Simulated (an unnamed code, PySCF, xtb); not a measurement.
Bonds broken one at a time in the series SiF3-X. All species are isolated molecules in the gas phase. Strings in code marks are SMILES. In the def2 sets, heavy atoms carry core potentials. Quantity: homolytic bond dissociation enthalpy at 298 K (no spin–orbit term). Enthalpy corrections at 298 K come from GFN2-xTB frequencies (xtb). Level 1: PBE-D3(BJ)/def2-TZVP // r2SCAN-D4/def2-TZVP (PySCF). Level 2: frozen-core CCSD(T)/def2-TZVPP // r2SCAN-D4/def2-TZVP (unnamed code).

| case | level 1 (kcal/mol) | level 2 (kcal/mol) |
|---|---|---|
| Si–Se bond of `F[Si](F)(F)[SeH]`, giving `F[Si](F)F` and `[SeH]` | 84.8 | 86.0 |
| B–Si bond of `B[Si](F)(F)F`, giving `F[Si](F)F` and `[BH2]` | 90.1 | 92.8 |
| C–Si bond of `C[Si](F)(F)F`, giving `F[Si](F)F` and `[CH3]` | 97.9 | 101.0 |
| O–Si bond of `O[Si](F)(F)F`, giving `F[Si](F)F` and `[OH]` | 134.0 | 138.4 |
| F–Si bond of `F[Si](F)(F)[SiH3]`, giving `F[Si](F)[SiH3]` and `[F]` | 156.3 | withheld |
| F–Si bond of `F[Si](F)(F)F`, giving `F[Si](F)F` and `[F]` | 159.7 | 162.4 |
| Si–F bond of `C[Si](F)(F)F`, giving `C[Si](F)F` and `[F]` | 161.4 | 163.3 |

Problem. Fit level 2 = a + b·x to the 6 complete rows by least squares, with x = level 1 in kcal/mol. Give a, b and the rms residual, and predict the withheld value.

Solution. Means of the 6 rows: x̄ = 121.32, ȳ = 123.98 kcal/mol. Σ(x − x̄)² = 6097.1 and Σ(x − x̄)(y − ȳ) = 6132, so b = 1.006 and a = ȳ − b·x̄ = 1.93 kcal/mol. The rms residual is 0.98 kcal/mol. At x = 156.3 the line gives 159.2 kcal/mol. The run for F–Si bond of `F[Si](F)(F)[SiH3]`, giving `F[Si](F)[SiH3]` and `[F]` gave 158.1 kcal/mol, so the line is off by 1.1 kcal/mol, within twice the rms residual.

Codes: unnamed code, PySCF, xtb.
